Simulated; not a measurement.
## How the band gap of CaH₂ (Pnma, No. 62) moves with the method

No measured gap is given here.

| level (code) | value (eV) | cell (Å³/atom) |
|---|---|---|
| LDA | 2.76 (indirect) | 12.25 |
| PBEsol | 2.86 (indirect) | 12.25 |
| r²SCAN+rVV10 | 3.53 | 11.67 |
| HSE06 | 4.08 (indirect) | 12.25 |
| Hartree–Fock | 10.87 (indirect) | 13.29 |
| G0W0@PBEsol+SOC | 4.82 ± 0.003 | 12.25 |

Computed values are for a static lattice.  The ± on the G0W0 gap covers only the spread of its basis extrapolation and the last step in k mesh, not its whole numerical error. r²SCAN+rVV10: the gap is read on the k mesh or supercell of the run alone and can be too large. Values are at the measured cell; r²SCAN+rVV10 at the level's own relaxed cell; Hartree–Fock at the level's own relaxed cell. Cutoffs and k meshes differ between the levels. The program's density-functional and Hartree–Fock values are scalar-relativistic unless marked +SOC, with PAW data made under PBE.

The program is an electronic-structure code.
